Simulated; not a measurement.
Ideal-gas functions of CH$_{5}$AlSi (`[CH2]1[AlH][SiH2]1`) at 298.15 K and 1 bar, from a frequency run at PBE0-D4/def2-TZVP.

Molar mass 72.12 g/mol, point group C1 (symmetry number 1), electronic degeneracy 1, moments of inertia 36.24, 94.438, 121.636 u Å². Harmonic wavenumbers (cm⁻¹, unscaled): 152, 316, 375, 416, 444, 560, 594, 651, 765, 837, 853, 920, 1338, 1935, 2194, 2211, 3045, 3147.

Use S(trans) = R[1.5 ln M + 2.5 ln T − 1.1517]; rotational temperatures θ = 24.2544 K / I; S(rot) = R[ln(√π/σ · √(T³/θAθBθC)) + 1.5]; for each mode x = 1.438777 ν̃/T, S = R[x/(eˣ − 1) − ln(1 − e⁻ˣ)] and H = RT x/(eˣ − 1); 1 cm⁻¹ = 0.0119627 kJ/mol; R = 8.31446 J/(mol·K).

**Question.** By hand: the entropy, in J/(mol·K).

**Answer.** Translation 162.2. Rotation: θ = 0.6693, 0.2568, 0.1994 K, giving 102.3. Vibration, mode by mode: 11.08, 5.57, 4.43, 3.79, 3.41, 2.19, 1.93, 1.55, 0.99, 0.75, 0.70, 0.54, 0.10, 0.01, 0.00, 0.00, 0.00, 0.00, in all 37.0. Electronic 0.0. Sum 301.5 J/(mol·K).

**Question.** By hand: H − E and G − E in kJ/mol, counted from the electronic energy.

**Answer.** Zero-point energy ½ × 20753 × 0.0119627 = 124.1; thermal vibration 7.1; translation, rotation and pV give 4 RT = 9.9. H − E = 141.1 kJ/mol, and G − E = 141.1 − 298.15 × 301.5/1000 = 51.2 kJ/mol.

Vibration gives 12 % of the entropy. The sum counts one conformer and one mirror image; others add a mixing term.

Wall-clock times of runs on this molecule (8 atoms): PBE0-D4/def2-TZVP relaxation, 30 s; PBE0-D4/def2-TZVP vibrational analysis, 74 s. They ran on 2 threads of Arm Neoverse V1. The hosts were shared with other jobs. The program was a development build.
